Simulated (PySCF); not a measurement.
Method used: core-valence-separated Tamm–Dancoff BHandHLYP/aug-pcX-1 (pcseg-1 on H, def2-SVPD on S) in PySCF, non-relativistic, gas phase, PBE0-D3(BJ)/def2-SVP geometry. BHandHLYP without relativity tends to put these K edges a few eV too low, so spacings mean more than positions.

Main lines of an unknown, eV (oscillator strength): C K: 283.3 (0.061), 283.5 (0.016), 283.5 (0.097), 285.5 (0.017), 285.9 (0.017); N K: 397.0 (0.055), 399.2 (0.044), 402.3 (0.006). Listed: the first five lines at most of each edge with a tenth or more of its strongest line's intensity; roots within 0.03 eV on the same or equivalent atoms are summed. Only the lowest roots were sought, and the top ones are left out.

Problem. Which candidate gives them?
A. `CC(=S)CC#N`
B. `CC1=CC=NS1`

Solution. B. 

- `Cc1ccns1`: C K: 283.3 (0.061), 283.5 (0.016), 283.5 (0.097), 285.5 (0.017), 285.9 (0.017); N K: 397.0 (0.055), 399.2 (0.044), 402.3 (0.006). First C line listed at 283.3 eV, hole on the substituted aromatic carbon (1s→π*); first N line listed at 397.0 eV, hole on the pyridine-type nitrogen.
- `CC(=S)CC#N`: C K: 282.2 (0.077), 284.0 (0.061), 284.1 (0.065), 286.0 (0.010), 286.7 (0.035); N K: 397.2 (0.063), 397.4 (0.063). First C line listed at 282.2 eV, hole on the thiocarbonyl carbon (1s→π*); first N line listed at 397.2 eV, hole on the nitrile nitrogen (1s→π*).

One conformer each; other structures than these candidates weren't tested.

Timing: of two timed runs behind this (inputs of 11 atoms), the shorter needed 15 s of wall time and the longer 16 s, on one thread of Intel Xeon Platinum 8488C (where recorded). Some hosts were shared with other jobs.
